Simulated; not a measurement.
Input:

Input:
```yaml
crystal:
  periodic: [false, false, false]
  atoms:
    - {symbol: C, position_ang: [1.04927885, -0.58527834, 0.04637878]}
    - {symbol: C, position_ang: [-0.00995392, 0.50709806, 0.03465196]}
    - {symbol: O, position_ang: [-1.29849738, 0.08458737, -0.10215282]}
    - {symbol: H, position_ang: [0.03307897, 1.12810814, 0.95086167]}
    - {symbol: H, position_ang: [0.17606814, 1.24831543, -0.76718230]}
    - {symbol: H, position_ang: [2.04743003, -0.15600391, 0.15948807]}
    - {symbol: H, position_ang: [0.87458400, -1.27550716, 0.87275301]}
    - {symbol: H, position_ang: [1.02086827, -1.15252975, -0.88488227]}
basis:
  gaussian:
    orbitals: def2-TZVPD
hamiltonian:
  xc: {name: r2SCAN}
total_charge: 1
magnetization: {spin_polarized: true, initial_magnetization: 2}
```

Which total energy does the run end on?

-153.97430 Eh (r2SCAN/def2-TZVPD). The basis has 159 functions.
